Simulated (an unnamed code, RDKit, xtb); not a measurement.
**C5H9P: which of the isomers drawn lies lowest?**

Which of a sample of isomers of C5H9P is the most stable in the gas at 298.15 K, and what are its properties? The sample is small against all isomers, and the most stable one of this formula need not be in it.

The funnel: GFN2-xTB relaxations, single points with a density functional, relaxations at PBE-D3(BJ)/def2-SVP, harmonic vibrations (at GFN2-xTB), and a last energy at a higher level. All values are calculated.

## (1) Candidates

Isomers were taken from a list of plausible structures; this is a sample, not all of them. That gives 14 candidates.

| label | SMILES | spin |
| --- | --- | --- |
| c015 | CC1=CC[P@H]C1 | singlet |
| c106 | C1CC1P1CC1 | singlet |
| c112 | C#CC[P@H]CC | singlet |
| c125 | C#C[P@](C)CC | singlet |
| c264 | CC1=C(C)P1C | singlet |
| c284 | C#C[P@H]C(C)C | singlet |
| c447 | C=CC/P=C\C | singlet |
| c534 | C=CP=C(C)C | singlet |
| c539 | CC1=CCC[P@H]1 | singlet |
| c546 | CC(C)(C)C#P | singlet |
| c606 | C=C(C)/P=C/C | singlet |
| c702 | C=CC[P@H]C=C | singlet |
| c935 | C=C/P=C/CC | singlet |
| c980 | C=PC1CCC1 | singlet |

Candidates are built by distance geometry, with a force field where one applies, in up to four conformers (letters a to d).

## (2) First filter: tight binding

All 31 starts are relaxed the same way. One of them, c447b (taken from a list of plausible isomers, embedded by distance geometry and MMFF94), in full:

start.xyz reads:

```xyz
15
c447b
C      1.014341    -0.274119     1.815632
C      2.154526    -0.686821     1.265486
C      2.738548    -0.361017    -0.098156
C      1.290195    -2.214354    -1.610372
C      0.065420    -1.398158    -1.700215
P      2.818375    -2.062327    -0.897949
H      0.679563    -0.541649     2.765020
H      0.342733     0.442571     1.191132
H      2.787744    -1.355318     1.907031
H      2.091636     0.333464    -0.624621
H      3.686581     0.042256     0.061361
H      1.228610    -3.220375    -2.157299
H     -0.758309    -1.900574    -1.313015
H     -0.128371    -1.249609    -2.798400
H      0.175732    -0.441908    -1.203578
```

Run with:

```console
$ xtb start.xyz --gfn 2 --opt
```

Output, cut to the lines that bear on the results:

```text
* xtb version 6.7.1
[...]
          :  # basis functions                  39          :
[...]
          :  # electrons                        34          :
[...]
          :  Hamiltonian                  GFN2-xTB          :
[...]
          :  net charge                          0          :
          :  unpaired electrons                  0          :
[...]
   *** convergence criteria satisfied after 12 iterations ***
[...]
   *** GEOMETRY OPTIMIZATION CONVERGED AFTER 18 ITERATIONS ***
[...]
   *** convergence criteria satisfied after 3 iterations ***
[...]
         ::                     SUMMARY                     ::
         :::::::::::::::::::::::::::::::::::::::::::::::::::::
         :: total energy             -17.732449665168 Eh    ::
         :: gradient norm              0.000580010639 Eh/a0 ::
         :: HOMO-LUMO gap              3.083127670791 eV    ::
         ::.................................................::
         :: SCC energy               -18.015776546742 Eh    ::
         :: -> isotropic ES            0.003096184395 Eh    ::
         :: -> anisotropic ES          0.002986009542 Eh    ::
         :: -> anisotropic XC          0.013266412140 Eh    ::
         :: -> dispersion             -0.010643302679 Eh    ::
         :: repulsion energy           0.283326881574 Eh    ::
         :: add. restraining           0.000000000000 Eh    ::
         :: total charge               0.000000000000 e     ::
         :::::::::::::::::::::::::::::::::::::::::::::::::::::
[...]
        17        2.0000           -0.3727526             -10.1431 (HOMO)
        18                         -0.2594497              -7.0600 (LUMO)
[...]
     #   Z          covCN         q      C6AA      α(0)
     1   6          2.837    -0.096    30.403     9.036
     2   6          2.956    -0.022    28.559     8.765
     3   6          3.753    -0.061    21.732     6.648
     4   6          2.831    -0.044    29.088     8.838
     5   6          3.786    -0.097    22.376     6.738
     6  15          1.966    -0.040   181.366    25.441
     7   1          0.926     0.034     2.526     2.485
     8   1          0.926     0.032     2.561     2.503
     9   1          0.925     0.034     2.535     2.490
    10   1          0.925     0.046     2.368     2.407
    11   1          0.925     0.049     2.327     2.386
    12   1          0.931     0.031     2.578     2.510
    13   1          0.924     0.046     2.373     2.409
    14   1          0.924     0.043     2.413     2.429
[...]
     #   Z sym  total        # sym  WBO       # sym  WBO       # sym  WBO
 ---------------------------------------------------------------------------
     1   6      3.991 --     2      1.956     7      0.976     8      0.974
     2   6      3.991 --     1      1.956     3      1.034     9      0.964
     3   6      3.995 --     2      1.034     6      0.997    10      0.956
                            11      0.946
     4   6      3.984 --     6      1.925     5      1.053    12      0.964
     5   6      3.997 --     4      1.053    15      0.979    14      0.967
                            13      0.960
     6  15      3.130 --     4      1.925     3      0.997
     7   1      0.999 --     1      0.976
     8   1      0.999 --     1      0.974
     9   1      0.999 --     2      0.964
    10   1      0.998 --     3      0.956
    11   1      0.998 --     3      0.946
[...]
molecular dipole:
                 x           y           z       tot (Debye)
 q only:       -0.151       0.139      -0.035
   full:       -0.498       0.306       0.003       1.486
molecular quadrupole (traceless):
[...]
          | TOTAL ENERGY              -17.732449665168 Eh   |
          | GRADIENT NORM               0.000580010639 Eh/α |
          | HOMO-LUMO GAP               3.083127670791 eV   |
           -------------------------------------------------
[...]
```

## (3) The minima found

31 of the 31 relaxations converged; 1 ended on a minimum already found. 30 distinct structures remain, the lowest 22 here:

| label | start | SMILES after | spin | energy (kcal/mol) |
| --- | --- | --- | --- | --- |
| c015a | drawn | CC1=CC[P@H]C1 | singlet | 0.0 |
| c539a | drawn | CC1=CCC[P@H]1 | singlet | 2.2 |
| c546a | drawn | CC(C)(C)C#P | singlet | 20.3 |
| c106a | drawn | C1CC1P1CC1 | singlet | 24.5 |
| c980b | drawn | C=PC1CCC1 | singlet | 26.8 |
| c980a | drawn | C=PC1CCC1 | singlet | 27.0 |
| c606a | drawn | C=C(C)/P=C/C | singlet | 32.6 |
| c606b | drawn | C=C(C)/P=C/C | singlet | 32.8 |
| c534a | drawn | C=CP=C(C)C | singlet | 33.8 |
| c534b | drawn | C=CP=C(C)C | singlet | 34.0 |
| c264a | drawn | CC1=C(C)P1C | singlet | 34.6 |
| c935a | drawn | C=C/P=C/CC | singlet | 35.0 |
| c447b | drawn | C=CC/P=C\C | singlet | 36.2 |
| c447c | drawn | C=CC/P=C\C | singlet | 36.3 |
| c935b | drawn | C=C/P=C/CC | singlet | 36.5 |
| c447a | drawn | C=CC/P=C\C | singlet | 36.8 |
| c935c | drawn | C=C/P=C/CC | singlet | 37.2 |
| c702d | drawn | C=CC[P@H]C=C | singlet | 38.0 |
| c702a | drawn | C=CC[P@H]C=C | singlet | 38.8 |
| c112c | drawn | C#CC[P@H]CC | singlet | 39.0 |
| c112d | drawn | C#CC[P@H]CC | singlet | 39.1 |
| c284c | drawn | C#C[P@H]C(C)C | singlet | 39.4 |

## (4) Single points on the low minima

A choice of the minima (the low ones first, few conformers of a pattern, up to a cap) and the lowest that fell apart get a single point at r2SCAN-D4/def2-SVP on the tight-binding geometry, and one at HF/STO-3G for comparison. The lowest singlets are also tried as triplets at the same geometry (label ending in t). The first, c015a:

input.yaml reads:

```yaml
crystal:
  periodic: [false, false, false]
  atoms:
    - {symbol: C, position_ang: [-1.785097, 0.030087, -2.002246]}
    - {symbol: C, position_ang: [-0.715703, 0.638568, -1.158180]}
    - {symbol: C, position_ang: [0.537296, 0.866010, -1.521888]}
    - {symbol: C, position_ang: [1.449034, 1.450413, -0.486250]}
    - {symbol: C, position_ang: [-1.047508, 1.002136, 0.265500]}
    - {symbol: P, position_ang: [0.334015, 2.105056, 0.860719]}
    - {symbol: H, position_ang: [-1.409546, -0.200887, -2.995621]}
    - {symbol: H, position_ang: [-2.151174, -0.887613, -1.541655]}
    - {symbol: H, position_ang: [-2.629033, 0.713728, -2.094717]}
    - {symbol: H, position_ang: [0.933043, 0.626581, -2.496586]}
    - {symbol: H, position_ang: [2.086842, 2.246102, -0.877180]}
    - {symbol: H, position_ang: [2.107873, 0.678358, -0.071606]}
    - {symbol: H, position_ang: [-0.093545, 3.207221, 0.100324]}
    - {symbol: H, position_ang: [-1.087115, 0.099871, 0.887266]}
    - {symbol: H, position_ang: [-2.011891, 1.505235, 0.362050]}
basis:
  gaussian:
    orbitals: def2-SVP
hamiltonian:
  xc: r2scan
  dispersion: d4
scf:
  lower_state_search: "off"
```

Run with:

```console
$ dft run input.yaml --threads 4 --pin off --max-ram 7830MiB --events-out events.jsonl --progress --plain --runs-dir runs
```

Output, cut to the lines that bear on the results:

```text
Warning: RAYON_NUM_THREADS=4 ignored (pool sized by the plan → 4); use --threads N
Functional definition: r2SCAN
  name "r2SCAN"
[...]
1519 factors; their error is unknown
[...]
mean field -14609.36963888 eV, -536.8844316423 hartree, gradient 9.0e-6 eV, S^2 0.000000; 0 other end points of the search recorded, 0 dependent functions left out
reference -14609.36964993 eV, -536.8844320484 hartree; 27, 27 occupied and 106, 106 virtual orbitals, 1519 factors
Total energy: -14609.46796336 eV, -536.8880450006 hartree
Checks for a lower state left out: stability, starts, cluster_reference, orbital_swaps, neighbouring_geometries, increment
```

It took 1.6 s on 4 threads of Arm Neoverse V1, shared host; peak memory 0.18 GiB.

Relative energies in kcal/mol, each column from its lowest structure that stays in one piece:

| label | SMILES | spin | GFN2-xTB | HF/STO-3G | r2SCAN-D4/def2-SVP |
| --- | --- | --- | --- | --- | --- |
| c015a | CC1=CC[P@H]C1 | singlet | 0.0 | 0.0 | 0.0 |
| c539a | CC1=CCC[P@H]1 | singlet | 2.2 | 2.1 | 1.6 |
| c546a | CC(C)(C)C#P | singlet | 20.3 | 42.4 | 15.2 |
| c106a | C1CC1P1CC1 | singlet | 24.5 | 36.1 | 25.2 |
| c980b | C=PC1CCC1 | singlet | 26.8 | 41.4 | 32.8 |
| c980a | C=PC1CCC1 | singlet | 27.0 | 41.6 | 33.1 |
| c539at | CC1=CCC[P@H]1 | triplet | – | – | 91.5 |
| c015at | CC1=CC[P@H]C1 | triplet | – | – | 94.5 |
| c546at | CC(C)(C)C#P | triplet | – | – | 97.2 |

## (5) Relaxing the best candidates

3 candidates are relaxed at PBE-D3(BJ)/def2-SVP (chosen among the lowest in one piece). The first, c015a:

input.yaml reads:

```yaml
crystal:
  periodic: [false, false, false]
  atoms:
    - symbol: C
      position_ang: [-1.785097, 0.030087, -2.002246]
    - symbol: C
      position_ang: [-0.715703, 0.638568, -1.158180]
    - symbol: C
      position_ang: [0.537296, 0.866010, -1.521888]
    - symbol: C
      position_ang: [1.449034, 1.450413, -0.486250]
    - symbol: C
      position_ang: [-1.047508, 1.002136, 0.265500]
    - symbol: P
      position_ang: [0.334015, 2.105056, 0.860719]
    - symbol: H
      position_ang: [-1.409546, -0.200887, -2.995621]
    - symbol: H
      position_ang: [-2.151174, -0.887613, -1.541655]
    - symbol: H
      position_ang: [-2.629033, 0.713728, -2.094717]
    - symbol: H
      position_ang: [0.933043, 0.626581, -2.496586]
    - symbol: H
      position_ang: [2.086842, 2.246102, -0.877180]
    - symbol: H
      position_ang: [2.107873, 0.678358, -0.071606]
    - symbol: H
      position_ang: [-0.093545, 3.207221, 0.100324]
    - symbol: H
      position_ang: [-1.087115, 0.099871, 0.887266]
    - symbol: H
      position_ang: [-2.011891, 1.505235, 0.362050]
basis:
  gaussian: {orbitals: def2-SVP}
hamiltonian: {xc: {name: PBE}, dispersion: d3bj}
scf: {lower_state_search: off}
relax: {f_tol: 0.006}
```

Run with:

```console
$ dft run input.yaml --threads 4 --pin off --max-ram 7830MiB --events-out events.jsonl --progress --plain --runs-dir runs
```

Output, cut to the lines that bear on the results:

```text
Warning: RAYON_NUM_THREADS=4 ignored (pool sized by the plan → 4); use --threads N
[...]
Functional definition: PBE
  name "PBE"
[...]
1519 factors; their error is unknown
[...]
mean field -14601.68765455 eV, -536.6021239253 hartree, gradient 5.9e-6 eV, S^2 0.000000; 0 other end points of the search recorded, 0 dependent functions left out
[...]
reference -14601.68769027 eV, -536.6021252378 hartree; 27, 27 occupied and 106, 106 virtual orbitals, 1519 factors
relax step   1: F+E_penalty+E_count = -14602.08438626 eV  Δ(F+E_penalty+E_count) = +0.000e0 eV  max|allowed force component| = 1.382e0 eV/Å  Δτ_max = 0.0000 Å  (20 SCF iters, accepted)
[...]
relax step   7: F+E_penalty+E_count = -14602.21277486 eV  Δ(F+E_penalty+E_count) = -6.433e-5 eV  max|allowed force component| = 7.906e-3 eV/Å  Δτ_max = 0.0023 Å  (14 SCF iters, accepted)
[...]
Atom 6 at    -1.400682    -0.268316    -3.020464 Å, force     0.000482     0.000972     0.000856 eV/Å
Atom 7 at    -2.174680    -0.931832    -1.540481 Å, force     0.000248     0.000800    -0.000445 eV/Å
Atom 8 at    -2.660652     0.667906    -2.144164 Å, force    -0.001992    -0.000257    -0.001074 eV/Å
Atom 9 at     0.925397     0.580206    -2.527225 Å, force    -0.000381    -0.001035     0.000122 eV/Å
Atom 10 at     2.077319     2.312928    -0.894665 Å, force     0.000040     0.001475     0.001863 eV/Å
Atom 11 at     2.208767     0.715635    -0.130434 Å, force    -0.002436    -0.001758    -0.002068 eV/Å
Atom 12 at    -0.032989     3.259455     0.270575 Å, force     0.000126     0.001512     0.000361 eV/Å
Atom 13 at    -1.214795     0.117088     0.894686 Å, force    -0.000162     0.000704    -0.000274 eV/Å
Atom 14 at    -2.020480     1.599365     0.341112 Å, force     0.000152     0.000618     0.000810 eV/Å
Dipole moment:    -0.117113    -0.116328    -0.244270 e Å
Checks for a lower state left out: stability, starts, cluster_reference, orbital_swaps, neighbouring_geometries, increment
```

It took 9 s on 4 threads of Arm Neoverse V1, shared host; peak memory 0.17 GiB.

Energy change by step (eV): 0.0000, -0.1103, -0.1255, -0.1270, -0.1278, -0.1283, -0.1284, -0.1284.

After the run. Bond lengths: C1–C2 1.500 Å, C2–C3 1.353 Å, C3–C4 1.505 Å, C2–C5 1.515 Å, C4–P6 1.896 Å, C5–P6 1.892 Å, C1–H7 1.107 Å, C1–H8 1.112 Å, C1–H9 1.112 Å, C3–H10 1.104 Å, C4–H11 1.111 Å, C4–H12 1.114 Å, P6–H13 1.444 Å, C5–H14 1.114 Å, C5–H15 1.111 Å. Some angles: C1–C2–C3 125.5°, C1–C2–C5 119.2°, C3–C2–C5 115.2°, C2–C3–C4 117.7°, C3–C4–P6 106.3°, C2–C5–P6 107.2°, C4–P6–C5 90.8°, C2–C1–H7 112.0°, C2–C1–H8 111.0°, C2–C1–H9 111.0°.

## (6) Ranking at PBE-D3(BJ)/def2-SVP

| label | spin | r2SCAN-D4/def2-SVP (kcal/mol) | PBE-D3(BJ)/def2-SVP, relaxed (kcal/mol) | time |
| --- | --- | --- | --- | --- |
| c015a | singlet | 0.0 | 0.0 | 9 s |
| c539a | singlet | 1.6 | 1.6 | 8.1 s |
| c546a | singlet | 15.2 | 17.7 | 4.8 s |

c015a: Bond lengths: C1–C2 1.500 Å, C2–C3 1.353 Å, C3–C4 1.505 Å, C2–C5 1.515 Å, C4–P6 1.896 Å, C5–P6 1.892 Å, C1–H7 1.107 Å, C1–H8 1.112 Å, C1–H9 1.112 Å, C3–H10 1.104 Å, C4–H11 1.111 Å, C4–H12 1.114 Å, P6–H13 1.444 Å, C5–H14 1.114 Å, C5–H15 1.111 Å. Some angles: C1–C2–C3 125.5°, C1–C2–C5 119.2°, C3–C2–C5 115.2°, C2–C3–C4 117.7°, C3–C4–P6 106.3°, C2–C5–P6 107.2°, C4–P6–C5 90.8°, C2–C1–H7 112.0°, C2–C1–H8 111.0°, C2–C1–H9 111.0°.

c539a: Bond lengths: C1–C2 1.498 Å, C2–C3 1.353 Å, C3–C4 1.507 Å, C4–C5 1.541 Å, C2–P6 1.866 Å, C5–P6 1.885 Å, C1–H7 1.112 Å, C1–H8 1.111 Å, C1–H9 1.109 Å, C3–H10 1.105 Å, C4–H11 1.117 Å, C4–H12 1.112 Å, C5–H13 1.108 Å, C5–H14 1.110 Å, P6–H15 1.451 Å. Some angles: C1–C2–C3 126.6°, C1–C2–P6 121.2°, C3–C2–P6 112.2°, C2–C3–C4 117.3°, C3–C4–C5 107.3°, C4–C5–P6 108.0°, C2–P6–C5 89.5°, C2–C1–H7 111.1°, C2–C1–H8 111.4°, C2–C1–H9 111.7°.

c546a: Bond lengths: C1–C2 1.548 Å, C2–C3 1.548 Å, C2–C4 1.548 Å, C2–C5 1.472 Å, C5–P6 1.565 Å, C1–H7 1.108 Å, C1–H8 1.108 Å, C1–H9 1.110 Å, C3–H10 1.108 Å, C3–H11 1.110 Å, C3–H12 1.108 Å, C4–H13 1.108 Å, C4–H14 1.108 Å, C4–H15 1.110 Å. Some angles: C1–C2–C3 109.8°, C1–C2–C4 109.8°, C1–C2–C5 109.1°, C3–C2–C4 109.8°, C3–C2–C5 109.1°, C4–C2–C5 109.1°, C2–C5–P6 180.0°, C2–C1–H7 110.9°, C2–C1–H8 110.9°, C2–C1–H9 109.8°.

## (7) Harmonic analysis of the finalists

The lowest few in one piece go on as finalists. In this search the thermal terms come from GFN2-xTB at its own nearest minimum. The first, c015a:

start.xyz reads:

```xyz
15
c015a
C     -1.785077    -0.005124    -2.015924
C     -0.732719     0.636736    -1.160517
C      0.548352     0.865120    -1.529886
C      1.474567     1.465039    -0.505991
C     -1.072606     1.024965     0.264258
P      0.377770     2.041695     0.929050
H     -1.400682    -0.268316    -3.020464
H     -2.174680    -0.931832    -1.540481
H     -2.660652     0.667906    -2.144164
H      0.925397     0.580206    -2.527225
H      2.077319     2.312928    -0.894665
H      2.208767     0.715635    -0.130434
H     -0.032989     3.259455     0.270575
H     -1.214795     0.117088     0.894686
H     -2.020480     1.599365     0.341112
```

Run with:

```console
$ xtb start.xyz --gfn 2 --ohess tight
```

Output, cut to the lines that bear on the results:

```text
* xtb version 6.7.1
[...]
          :  # basis functions                  39          :
[...]
          :  # electrons                        34          :
[...]
          :  Hamiltonian                  GFN2-xTB          :
[...]
          :  net charge                          0          :
          :  unpaired electrons                  0          :
[...]
   *** convergence criteria satisfied after 11 iterations ***
[...]
   *** GEOMETRY OPTIMIZATION CONVERGED AFTER 11 ITERATIONS ***
[...]
   *** convergence criteria satisfied after 3 iterations ***
[...]
         ::                     SUMMARY                     ::
         :::::::::::::::::::::::::::::::::::::::::::::::::::::
         :: total energy             -17.790098910921 Eh    ::
         :: gradient norm              0.000156724368 Eh/a0 ::
         :: HOMO-LUMO gap              4.822854983129 eV    ::
         ::.................................................::
         :: SCC energy               -18.051087903580 Eh    ::
         :: -> isotropic ES            0.002965589046 Eh    ::
         :: -> anisotropic ES          0.002536100015 Eh    ::
         :: -> anisotropic XC          0.011202419475 Eh    ::
         :: -> dispersion             -0.010595590487 Eh    ::
         :: repulsion energy           0.260988992659 Eh    ::
         :: add. restraining           0.000000000000 Eh    ::
         :: total charge               0.000000000000 e     ::
         :::::::::::::::::::::::::::::::::::::::::::::::::::::
[...]
        17        2.0000           -0.3808575             -10.3637 (HOMO)
        18                         -0.2036209              -5.5408 (LUMO)
[...]
molecular dipole:
                 x           y           z       tot (Debye)
 q only:       -0.197      -0.164      -0.244
   full:       -0.292      -0.298      -0.598       1.852
molecular quadrupole (traceless):
[...]
          | TOTAL ENERGY              -17.790098910922 Eh   |
          | TOTAL ENTHALPY            -17.659597807892 Eh   |
          | TOTAL FREE ENERGY         -17.697820699804 Eh   |
          | GRADIENT NORM               0.000156704211 Eh/α |
[...]
```

## (8) Zero-point energy and free-energy terms

As xtb prints them, at 298.15 K, with its own treatment of low modes:

| label | SMILES | spin | lowest mode (cm⁻¹) | zero-point (kcal/mol) | G − E (kcal/mol) |
| --- | --- | --- | --- | --- | --- |
| c015a | CC1=CC[P@H]C1 | singlet | 127 | 77.1 | 57.9 |
| c539a | CC1=CCC[P@H]1 | singlet | 114 | 77.3 | 58.0 |
| c546a | CC(C)(C)C#P | singlet | 118 | 78.9 | 59.5 |

## (9) Energies at the top level

Each finalist gets a single point at CCSD(T)/def2-SVP + MP2/def2-TZVPP - MP2/def2-SVP.

c015a, CCSD(T)/def2-SVP:

input.yaml reads:

```yaml
crystal:
  periodic: [false, false, false]
  atoms:
    - {symbol: C, position_ang: [-1.785077, -0.005124, -2.015924]}
    - {symbol: C, position_ang: [-0.732719, 0.636736, -1.160517]}
    - {symbol: C, position_ang: [0.548352, 0.865120, -1.529886]}
    - {symbol: C, position_ang: [1.474567, 1.465039, -0.505991]}
    - {symbol: C, position_ang: [-1.072606, 1.024965, 0.264258]}
    - {symbol: P, position_ang: [0.377770, 2.041695, 0.929050]}
    - {symbol: H, position_ang: [-1.400682, -0.268316, -3.020464]}
    - {symbol: H, position_ang: [-2.174680, -0.931832, -1.540481]}
    - {symbol: H, position_ang: [-2.660652, 0.667906, -2.144164]}
    - {symbol: H, position_ang: [0.925397, 0.580206, -2.527225]}
    - {symbol: H, position_ang: [2.077319, 2.312928, -0.894665]}
    - {symbol: H, position_ang: [2.208767, 0.715635, -0.130434]}
    - {symbol: H, position_ang: [-0.032989, 3.259455, 0.270575]}
    - {symbol: H, position_ang: [-1.214795, 0.117088, 0.894686]}
    - {symbol: H, position_ang: [-2.020480, 1.599365, 0.341112]}
basis:
  gaussian:
    orbitals: def2-SVP
correlation:
  method: ccsd_t
  frozen_orbitals: {C: 1, P: 5, H: 0}
```

Run with:

```console
$ dft run input.yaml --threads 4 --pin off --max-ram 7830MiB --events-out events.jsonl --progress --plain --runs-dir runs
```

Output, cut to the lines that bear on the results:

```text
Warning: RAYON_NUM_THREADS=4 ignored (pool sized by the plan → 4); use --threads N
Functional definition: HF
  name "HF"
[...]
1364 factors; integrals over basis functions are off by at most 1.2e-3 eV
[...]
mean field -14559.46553844 eV, -535.0504897774 hartree, gradient 1.3e-6 eV, S^2 0.000000; 0 other end points of the search recorded, 0 dependent functions left out; unrestricted orbitals would lower it
10 core orbitals not correlated: weight in the atoms' cores, before any rotation towards them, 1.000 or more for the frozen orbitals, at most 0.000 for the correlated occupied ones
reference -14559.46553844 eV, -535.0504897774 hartree; 17, 17 occupied and 106, 106 virtual orbitals, 1364 factors
second order -21.97749587 eV of doubles, -0.00000000 eV of singles
cycle   1  -23.06403823 eV  change    -1.1e0 eV  update   1.1e-1
[...]
cycle   8  -23.85114225 eV  change    3.1e-7 eV  update   3.8e-5
perturbative correction -0.88206795 eV, -0.0324153993 hartree
Total energy: -14584.19874864 eV, -535.9594184875 hartree
```

Wall time 16 s (4 threads of Arm Neoverse V1, shared host); peak memory 0.93 GiB.

(Part 1 of 2 ends here.)
